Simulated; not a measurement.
The input, for the program:

```yaml
crystal:
  periodic: [false, false, false]
  atoms:
    - {symbol: Si, position_ang: [0.000000, 0.000000, 0.000000]}
    - {symbol: O, position_ang: [0.000000, 0.000000, 1.539000]}
basis:
  gaussian: {orbitals: aug-cc-pVDZ}
total_charge: 1
magnetization: {spin_polarized: false, initial_magnetization: 3}
hamiltonian: {xc: hf}
output: {orbitals: {seedname: orbitals}}
```

```sh
$ dft run in.yaml --threads 1 --pin off --events-out ev --progress --plain --max-ram 2393MiB
```

Output:

```
499 factors; integrals over basis functions are off by at most 1.0e-3 eV
mean field evaluation 1: about -9881.6353 eV, gradient 3.9e1 eV
mean field evaluation 2: about -9881.6362 eV, gradient 3.9e1 eV
mean field evaluation 4: about -9885.8064 eV, gradient 6.3e0 eV
mean field evaluation 8: about -9886.0288 eV, gradient 3.2e-1 eV
mean field evaluation 16: about -9886.0918 eV, gradient 5.2e-1 eV
mean field evaluation 32: about -9886.0296 eV, gradient 2.5e-4 eV
mean field evaluation 64: about -9886.0294 eV, gradient 2.3e-1 eV
mean field evaluation 96: about -9886.4056 eV, gradient 9.2e-2 eV
mean field -9886.40574145 eV, -363.3187097519 hartree, gradient 2.3e-5 eV, S^2 3.750000; 3 other end points of the search recorded, 0 dependent functions left out
reference -9886.40574145 eV, -363.3187097519 hartree; 12, 9 occupied and 38, 41 virtual orbitals, 499 factors
Total energy: -9886.40574145 eV, -363.3187097519 hartree
```

Ran on 1 thread of Intel Xeon 6975P-C, shared host: 0.51 s wall, 0.1 GiB peak host memory.
